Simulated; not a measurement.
The input, for the program:

```yaml
crystal:
  periodic: [false, false, false]
  atoms:
    - {symbol: Al, position_ang: [0.000000, 0.116692, 1.220840]}
    - {symbol: Al, position_ang: [0.000000, 0.004903, -1.410785]}
    - {symbol: H, position_ang: [0.000000, -2.008112, 5.073787]}
    - {symbol: H, position_ang: [0.000000, -1.246882, 0.010876]}
basis:
  gaussian: {orbitals: 6-31G, fitting: {mean_field: def2-universal-jkfit}}
magnetization: {spin_polarized: true, initial_magnetization: 0}
hamiltonian: {xc: hf}
output: {forces: true, orbitals: {seedname: orbitals}}
```

```sh
$ dft run in.yaml --threads 1 --pin off --events-out ev --progress --plain --max-ram 2393MiB
```

Problem. Roughly how long does this take on 1 thread of Arm Neoverse V1, shared host, and how much host memory?

Solution. 1.1 s wall and 0.07 GiB.

```
292 factors; integrals over basis functions are off by at most 2.0e-1 eV
mean field evaluation 1: about -13186.3367 eV, gradient 8.6e0 eV
mean field evaluation 2: about -13177.4176 eV, gradient 1.3e1 eV
mean field evaluation 4: about -13187.4321 eV, gradient 5.1e0 eV
mean field evaluation 8: about -13188.7822 eV, gradient 7.8e-2 eV
mean field evaluation 16: about -13188.7826 eV, gradient 4.2e-2 eV
mean field evaluation 32: about -13191.1003 eV, gradient 4.6e0 eV
mean field evaluation 64: about -13191.7878 eV, gradient 1.0e0 eV
mean field evaluation 96: about -13191.9194 eV, gradient 2.5e-1 eV
mean field evaluation 128: about -13191.5786 eV, gradient 4.9e-1 eV
mean field evaluation 160: about -13189.7021 eV, gradient 1.7e0 eV
mean field evaluation 192: about -13187.0543 eV, gradient 2.3e0 eV
mean field evaluation 224: about -13188.7825 eV, gradient 2.6e-2 eV
mean field -13191.94274926 eV, -484.7949542152 hartree, gradient 1.1e-6 eV, S^2 1.054898; 9 other end points of the search recorded, 0 dependent functions left out
the calculation of the forces begins
reference -13191.94274926 eV, -484.7949542152 hartree; 14, 14 occupied and 16, 16 virtual orbitals, 292 factors
Total energy: -13191.94274926 eV, -484.7949542152 hartree
Atom 0 at     0.000000     0.116692     1.220840 Å, force    -0.000000     0.238148     1.104901 eV/Å
Atom 1 at     0.000000     0.004903    -1.410785 Å, force     0.000000     0.004968    -0.965471 eV/Å
Atom 2 at     0.000000    -2.008112     5.073787 Å, force     0.000000     0.004564    -0.008072 eV/Å
Atom 3 at     0.000000    -1.246882     0.010876 Å, force    -0.000000    -0.247680    -0.131359 eV/Å
Dipole moment:    -0.000000    -0.039022    -0.035088 e Å
```

Forces (eV/Å):
```
Al   0.000  0.238  1.105
Al   0.000  0.005 -0.965
H    0.000  0.005 -0.008
H    0.000 -0.248 -0.131
```
